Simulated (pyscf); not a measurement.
F–Si(SiH₃)(SiH₃)–SiH₃ (SMILES F[Si]([SiH3])([SiH3])[SiH3]) + H₂O (SMILES O) → HO–SiH₂–Si(F)(SiH₃)–SiH₃ (SMILES O[SiH2][Si](F)([SiH3])[SiH3]) + H₂ (SMILES [H][H]), a four-centre exchange (singlet surface; H–Si, H–O broken, O–Si, H–H formed). Structures and frequencies: ωB97X-D3(BJ)/def2-SVP in PySCF. Energies in kcal/mol from the separated reactants.

Small-basis levels: PySCF, no dispersion term, spherical d functions. AM1 to PM7: differences of heats of formation from MOPAC, which are fitted to 298 K values and so differ in kind from electronic energies by zero-point and thermal terms. Cost: rough CPU time at the saddle relative to B3LYP/6-31G*, from one job on a shared machine.

```json
[
 {"level": "HF/3-21G", "barrier": "48.4", "reaction energy": "-15.7", "cost": "0.07"},
 {"level": "HF/6-31G*", "barrier": "59.8", "reaction energy": "-10.6", "cost": "0.1"},
 {"level": "MP2/6-31G*", "barrier": "43.8", "reaction energy": "-17.7", "cost": "0.2"},
 {"level": "SVWN5/6-31G*", "barrier": "17.3", "reaction energy": "-16.3", "cost": "2"},
 {"level": "BP86/6-31G*", "barrier": "32.5", "reaction energy": "-14.5", "cost": "2"},
 {"level": "PBE/6-31G*", "barrier": "30.1", "reaction energy": "-14.7", "cost": "2"},
 {"level": "B3LYP/3-21G", "barrier": "26.0", "reaction energy": "-20.7", "cost": "0.7"},
 {"level": "B3LYP/LANL2DZ", "barrier": "46.5", "reaction energy": "-3.2", "cost": "0.6"},
 {"level": "AM1", "barrier": "68.3", "reaction energy": "-1.6", "cost": "–"},
 {"level": "PM3", "barrier": "57.2", "reaction energy": "-32.0", "cost": "–"},
 {"level": "PM6", "barrier": "28.6", "reaction energy": "-41.3", "cost": "–"},
 {"level": "PM7", "barrier": "43.1", "reaction energy": "-53.1", "cost": "–"},
 {"level": "ωB97M-D3(BJ)/def2-TZVP", "barrier": "36.5", "reaction energy": "-13.5", "cost": "–"}
]
```

Against the last row the barrier runs from -19.2 (SVWN5/6-31G*) to +31.8 kcal/mol (AM1). ωB97M-D3(BJ)/def2-TZVP has limits of its own. On the reactant side the descent ends in a complex (not fully relaxed), 5.5 kcal/mol under the separated species and 42.8 kcal/mol under the saddle at ωB97X-D3(BJ)/def2-TZVP. At the saddle there is also a short H–Si contact that neither side keeps. This is the saddle that the search found; another between the same sides may lie lower.
